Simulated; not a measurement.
Ideal-gas functions of CH$_{6}$AlB, SMILES `[BH2][AlH][CH3]` at 400 K and 1 bar, from a frequency run at PBE0-D4/def2-TZVP.

Molar mass 55.85 g/mol, point group C1 (symmetry number 1), electronic degeneracy 1, moments of inertia 23.382, 102.47, 118.673 u Å². Harmonic wavenumbers (cm⁻¹, unscaled): 36, 140, 200, 339, 492, 505, 529, 650, 665, 761, 854, 1150, 1211, 1436, 1442, 1872, 2550, 2619, 3032, 3103, 3133.

Use S(trans) = R[1.5 ln M + 2.5 ln T − 1.1517]; rotational temperatures θ = 24.2544 K / I; S(rot) = R[ln(√π/σ · √(T³/θAθBθC)) + 1.5]; for each mode x = 1.438777 ν̃/T, S = R[x/(eˣ − 1) − ln(1 − e⁻ˣ)] and H = RT x/(eˣ − 1); 1 cm⁻¹ = 0.0119627 kJ/mol; R = 8.31446 J/(mol·K).

Question: By hand: the entropy, in J/(mol·K).

Answer: Translation 165.1. Rotation: θ = 1.0373, 0.2367, 0.2044 K, giving 104.4. Vibration, mode by mode: 25.32, 14.11, 11.23, 7.16, 4.58, 4.41, 4.12, 2.92, 2.80, 2.13, 1.64, 0.69, 0.58, 0.29, 0.29, 0.08, 0.01, 0.01, 0.00, 0.00, 0.00, in all 82.4. Electronic 0.0. Sum 351.9 J/(mol·K).

Question: By hand: H − E and G − E in kJ/mol, counted from the electronic energy.

Answer: Zero-point energy ½ × 26719 × 0.0119627 = 159.8; thermal vibration 16.5; translation, rotation and pV give 4 RT = 13.3. H − E = 189.6 kJ/mol, and G − E = 189.6 − 400 × 351.9/1000 = 48.8 kJ/mol.

Vibration gives 23 % of the entropy, 39.4 J/(mol·K) of it from the modes under 150 cm⁻¹: soft modes count most, and the harmonic formula is weakest for them. The sum counts one conformer and one mirror image; others add a mixing term.

Wall times of runs on this molecule (9 atoms): PBE0-D4/def2-TZVP relaxation, 13 s; PBE0-D4/def2-TZVP vibrational analysis, 76 s. They ran on 2 threads of Arm Neoverse V1. The hosts were shared, and the program was a development build.
